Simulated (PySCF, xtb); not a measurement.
Acid–base and redox partners of FC(F)F. Gas-phase values, no solvent. Strings in code marks are SMILES.

Quantity: gas-phase deprotonation enthalpy at 298 K, in kcal/mol. Enthalpy corrections at 298 K come from GFN2-xTB frequencies (xtb). Levels without diffuse functions put anions too high.

Level: B3LYP/6-311+G** // PBE-D3(BJ)/def2-TZVPD (PySCF).

```csv
species,E (Ha),H(298 K) − E (Ha)
`FC(F)F`,-338.34896,0.02765
`[C-](F)(F)F`,-337.74014,0.01360
H+,0,0.00236
```

### Question
Work out the gas-phase deprotonation enthalpy at 298 K.

### Answer
H = E + (H − E) for each species, with 5/2 RT for the lone particle. The enthalpy of the separated products less that of the bound species is 0.59714 Ha, or 374.7 kcal/mol.
